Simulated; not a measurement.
Results of LDA (plane waves, PAW) for rock-salt SrSe.

Numerical settings: plane-wave cutoff 520 eV, 10×10×10 k mesh, Fermi–Dirac smearing 0.01 eV, scalar-relativistic PAW data made under PBE.

The cell has the measured lattice: a = 6.2340 Å, b = 6.2340 Å, c = 6.2340 Å, α = 90.00°, β = 90.00°, γ = 90.00°.

Q: Estimate the band gap, smallest direct gap on the k points sampled and Γ–Γ gap that the calculation returns.

A: 
band gap: 2.03 eV
smallest direct gap on the k points sampled: 2.61 eV
Γ–Γ gap: 2.74 eV

Note: cell and atoms aren't relaxed at this level (pressure -2.4 GPa).

Spin–orbit coupling is not included.

The computed numbers hold no vibrational or temperature effects.

The result took very roughly 4 core-seconds.

The program is an electronic-structure code.
